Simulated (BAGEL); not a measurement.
**B3LYP/6-31G(d) (density fitting with qzvpp-jkfit, spherical functions) run of C3H4FN (SMILES FC1=CCN1)**

What is the energy change on altering one bond length of C3H4FN at B3LYP/6-31G* (density fitting with qzvpp-jkfit, spherical functions)? 

Program for the calculation: BAGEL 1.2.2.

1 further run of the same task is left out (set aside as unsound or not needed). Runs told in other sessions of the task aren't counted.

## Step 1: Starting point

C3H4FN: 9 atoms, total charge 0, spin state singlet. As SMILES, `FC1=CCN1`. The shape is that of a PBE0-D4/def2-TZVP optimisation.

Bond lengths: F1–C2 1.313 Å, C2–C3 1.333 Å, C3–C4 1.512 Å, C2–N5 1.396 Å, C4–N5 1.502 Å, C3–H6 1.076 Å, C4–H7 1.092 Å, C4–H8 1.091 Å, N5–H9 1.016 Å. Some angles: F1–C2–C3 136.4°, F1–C2–N5 123.2°, C3–C2–N5 100.2°, C2–C3–C4 86.7°, C3–C4–N5 88.0°, C2–N5–C4 84.8°, C2–C3–H6 137.0°, C4–C3–H6 135.5°, C3–C4–H7 115.8°, C3–C4–H8 116.7°.

## Step 2: A single-point energy at B3LYP/6-31G(d) (density fitting with qzvpp-jkfit, spherical functions)

dft.json

```json
{ "bagel" : [

{
  "title" : "molecule",
  "basis" : "6-31gs.json",
  "df_basis" : "qzvpp-jkfit",
  "angstrom" : true,
  "geometry" : [
    { "atom" : "F", "xyz" : [    1.074100,    1.340400,    1.583300 ] },
    { "atom" : "C", "xyz" : [    0.534800,    0.590000,    0.650300 ] },
    { "atom" : "C", "xyz" : [    0.975100,   -0.222700,   -0.310100 ] },
    { "atom" : "C", "xyz" : [   -0.478000,   -0.458100,   -0.654900 ] },
    { "atom" : "N", "xyz" : [   -0.837800,    0.551700,    0.397600 ] },
    { "atom" : "H", "xyz" : [    1.920400,   -0.469500,   -0.760200 ] },
    { "atom" : "H", "xyz" : [   -0.865700,   -1.453500,   -0.427700 ] },
    { "atom" : "H", "xyz" : [   -0.805100,   -0.135800,   -1.645100 ] },
    { "atom" : "H", "xyz" : [   -1.429100,    0.211100,    1.149900 ] }
  ]
},
{ "title" : "ks", "xc_func" : "b3lyp", "charge" : 0 },
{ "title" : "print", "file" : "orbitals.molden", "orbitals" : true }

]}
```

The basis set 6-31G* is read from a file made from the Basis Set Exchange's data (not shown).

Run with:

```
$ BAGEL_NUM_THREADS=1 BAGEL dft.json > dft.out
```

The program printed:

```text
* using 1 threads per process

  ===============================================================
  ===============================================================

  *** Geometry ***

  { "atom" : "F", "xyz" : [      2.029755,      2.532989,      2.992003 ] },
  { "atom" : "C", "xyz" : [      1.010626,      1.114938,      1.228889 ] },
  { "atom" : "C", "xyz" : [      1.842672,     -0.420842,     -0.586004 ] },
  { "atom" : "C", "xyz" : [     -0.903289,     -0.865684,     -1.237582 ] },
  { "atom" : "N", "xyz" : [     -1.583213,      1.042562,      0.751355 ] },
  { "atom" : "H", "xyz" : [      3.629030,     -0.887226,     -1.436570 ] },
  { "atom" : "H", "xyz" : [     -1.635936,     -2.746717,     -0.808236 ] },
  { "atom" : "H", "xyz" : [     -1.521419,     -0.256625,     -3.108788 ] },
  { "atom" : "H", "xyz" : [     -2.700608,      0.398921,      2.172996 ] },

  Number of auxiliary basis functions:      451

  Since a DF basis is specified, we compute 2- and 3-index integrals:
    o Being stored without compression. Storage requirement is 0.022 GB

  Number of basis functions:       78
  Number of electrons      :       38

    * METHOD: MOLECULE                             0.16

  *** Kohn-Sham DFT ***

    * Removing 17969 points whose weight is below 1.00e-10
    * Grid points: 116185

  === Nuclear Repulsion ===
   170.0031622901

       - DIIS with orbital gradients will be used.

  === KS iteration (b3lyp / 6-31gs.json) ===
      0       -234.26304440          0.15473987           0.21
      1       -193.42653536          0.20090210           0.21
      2       -211.26512967          0.21739961           0.21
      3       -256.66182830          0.14213225           0.21
      4       -269.58390992          0.06093024           0.21
      5       -270.11550468          0.05030726           0.22
      6       -271.11649612          0.01614823           0.21
      7       -271.22445097          0.00456778           0.21
      8       -271.23044386          0.00253206           0.22
      9       -271.23283945          0.00045896           0.22
     10       -271.23291339          0.00015644           0.21
     11       -271.23292228          0.00003678           0.22
     12       -271.23292264          0.00002322           0.22
     13       -271.23292286          0.00000493           0.21
     14       -271.23292286          0.00000340           0.21
     15       -271.23292286          0.00000055           0.22
     16       -271.23292286          0.00000015           0.22
     17       -271.23292286          0.00000006           0.21
     18       -271.23292286          0.00000004           0.22
     19       -271.23292286          0.00000001           0.21
     20       -271.23292286          0.00000000           0.22
    * SCF iteration converged.

    * Permanent dipole moment:
           (    0.267887,     0.607652,     0.058516) a.u.

    * METHOD: KS                                   4.94

    * METHOD: PRINT                                0.01

  ===============================================================
```

Wall time 5.4 s (1 thread of Arm Neoverse V2, shared host); peak memory 0.41 GiB.

## Step 3: The distorted shape

calc.json

```json
{ "bagel" : [

{
  "title" : "molecule",
  "basis" : "6-31gs.json",
  "df_basis" : "qzvpp-jkfit",
  "angstrom" : true,
  "geometry" : [
    { "atom" : "F", "xyz" : [   -0.060259,    1.636560,    2.123420 ] },
    { "atom" : "C", "xyz" : [   -0.599559,    0.886160,    1.190420 ] },
    { "atom" : "C", "xyz" : [   -0.159259,    0.073460,    0.230020 ] },
    { "atom" : "C", "xyz" : [   -1.612359,   -0.161940,   -0.114780 ] },
    { "atom" : "N", "xyz" : [   -1.972159,    0.847860,    0.937720 ] },
    { "atom" : "H", "xyz" : [    1.920400,   -0.469500,   -0.760200 ] },
    { "atom" : "H", "xyz" : [   -2.000059,   -1.157340,    0.112420 ] },
    { "atom" : "H", "xyz" : [   -1.939459,    0.160360,   -1.104980 ] },
    { "atom" : "H", "xyz" : [   -2.563459,    0.507260,    1.690020 ] }
  ]
},
{ "title" : "ks", "xc_func" : "b3lyp", "charge" : 0 },
{ "title" : "print", "file" : "orbitals.molden", "orbitals" : true }

]}
```

The basis set 6-31G* is read from a file made from the Basis Set Exchange's data (not shown).

Run with:

```
$ BAGEL_NUM_THREADS=1 BAGEL calc.json > calc.out
```

The program printed:

```text
* using 1 threads per process

  ===============================================================
  ===============================================================

  *** Geometry ***

  { "atom" : "F", "xyz" : [     -0.113873,      3.092650,      4.012682 ] },
  { "atom" : "C", "xyz" : [     -1.133002,      1.674600,      2.249568 ] },
  { "atom" : "C", "xyz" : [     -0.300956,      0.138819,      0.434675 ] },
  { "atom" : "C", "xyz" : [     -3.046917,     -0.306022,     -0.216903 ] },
  { "atom" : "N", "xyz" : [     -3.726840,      1.602223,      1.772034 ] },
  { "atom" : "H", "xyz" : [      3.629030,     -0.887226,     -1.436570 ] },
  { "atom" : "H", "xyz" : [     -3.779564,     -2.187056,      0.212443 ] },
  { "atom" : "H", "xyz" : [     -3.665046,      0.303036,     -2.088110 ] },
  { "atom" : "H", "xyz" : [     -4.844235,      0.958582,      3.193675 ] },

  Number of auxiliary basis functions:      451

  Since a DF basis is specified, we compute 2- and 3-index integrals:
    o Being stored without compression. Storage requirement is 0.022 GB

  Number of basis functions:       78
  Number of electrons      :       38

    * METHOD: MOLECULE                             0.16

  *** Kohn-Sham DFT ***

    * Removing 16938 points whose weight is below 1.00e-10
    * Grid points: 117216

  === Nuclear Repulsion ===
   166.6037756824

       - DIIS with orbital gradients will be used.

  === KS iteration (b3lyp / 6-31gs.json) ===
      0       -234.66375413          0.15391330           0.22
      1       -193.44844977          0.20284518           0.22
      2       -211.08414577          0.20766961           0.22
      3       -259.90399738          0.12007402           0.22
      4       -269.23747570          0.06137956           0.22
      5       -269.90069335          0.04844789           0.22
      6       -270.88367730          0.01756725           0.22
      7       -270.85237401          0.01734526           0.22
      8       -271.00325558          0.00919614           0.21
      9       -271.04000740          0.00197019           0.22
     10       -271.04174051          0.00064125           0.22
     11       -271.04186301          0.00030914           0.22
     12       -271.04191692          0.00015870           0.22
     13       -271.04192579          0.00005605           0.22
     14       -271.04192580          0.00005923           0.22
     15       -271.04192728          0.00000923           0.22
     16       -271.04192731          0.00000379           0.21
     17       -271.04192730          0.00000510           0.21
     18       -271.04192732          0.00000102           0.21
     19       -271.04192732          0.00000064           0.22
     20       -271.04192732          0.00000031           0.22
     21       -271.04192732          0.00000018           0.21
     22       -271.04192732          0.00000010           0.21
     23       -271.04192732          0.00000002           0.22
     24       -271.04192732          0.00000006           0.22
     25       -271.04192732          0.00000000           0.22
    * SCF iteration converged.

    * Permanent dipole moment:
           (    0.825462,     0.417276,    -0.117365) a.u.

    * METHOD: KS                                   6.04

    * METHOD: PRINT                                0.01

  ===============================================================
```

It took 6.6 s on 1 thread of Arm Neoverse V2, shared host; peak memory 0.42 GiB.

## Step 4: Results

At B3LYP/6-31G* (density fitting with qzvpp-jkfit, spherical functions):

```
                                                         quantity          value
                                        first shape: total energy  -271.23292 Eh
                                       first shape: dipole moment         1.69 D
                                         first shape: HOMO energy       -5.90 eV
                                         first shape: LUMO energy        1.29 eV
                                       first shape: HOMO–LUMO gap        7.18 eV
                                    distorted shape: total energy  -271.04193 Eh
                                   distorted shape: dipole moment         2.37 D
                                     distorted shape: HOMO energy       -6.23 eV
                                     distorted shape: LUMO energy       -3.52 eV
                                   distorted shape: HOMO–LUMO gap        2.72 eV
energy change with the C3–H6 bond stretched from 1.076 to 2.367 Å       5.197 eV
```

In words: One bond (distorted shape) is far stretched, which a spin-restricted single reference describes badly; a broken-symmetry solution may lie lower. With the C3–H6 bond stretched from 1.076 to 2.367 Å the energy rises by 5.20 eV (120 kcal/mol). The first shape isn't relaxed at this level, so the change isn't measured from a minimum. A restricted reference can't describe the breaking bond well at this length.
